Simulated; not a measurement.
**Smallest direct gap on the k points sampled of HfO₂ (P2₁/c, No. 14) at several levels of theory**

No measured value is used here.

| level (code) | value (eV) | cell (Å³/atom) |
|---|---|---|
| LDA+SOC | 4.04 | 11.53 |
| PBE+SOC | 4.23 | 11.53 |
| PBE-D3(BJ) | 4.13 | 11.63 |
| rVV10 | 4.03 | 11.95 |
| r²SCAN+rVV10 | 4.67 | 11.42 |
| dielectric-dependent PBEsol hybrid | 5.91 | 11.74 |
| HSE06 | 5.81 | 11.56 |
| PBE0 | 6.62 | 11.53 |
| Hartree–Fock | 14.58 | 11.53 |

At these levels the smallest gap is indirect and lower: LDA+SOC 3.96, PBE+SOC 4.15, PBE-D3(BJ) 4.04, rVV10 3.95, r²SCAN+rVV10 4.59, dielectric-dependent PBEsol hybrid 5.85, HSE06 5.72, PBE0 6.53, Hartree–Fock 14.49 eV. Computed values are for a static lattice. Spin–orbit coupling is included only where a level's name says +SOC; with heavier elements it mostly lowers gaps and can invert bands.  The dielectric-dependent PBEsol hybrid took an exact-exchange fraction of 0.204 (1/ε∞ as computed). PBE-D3(BJ), rVV10, r²SCAN+rVV10, HSE06: the relaxation could not lower the start's symmetry, so the cell can be a saddle point above a distorted one. Values are at a fixed cell, not relaxed at this level and not confirmed as the measured one; PBE-D3(BJ) at the level's own equilibrium cell; rVV10 at the level's own equilibrium cell; r²SCAN+rVV10 at the level's own relaxed cell; HSE06 at the level's own equilibrium cell. Cutoffs and k meshes differ between the levels. The program's density-functional and Hartree–Fock values are scalar-relativistic unless marked +SOC, with PAW data made under PBE.

The program is a quantum-chemistry and plane-wave code.
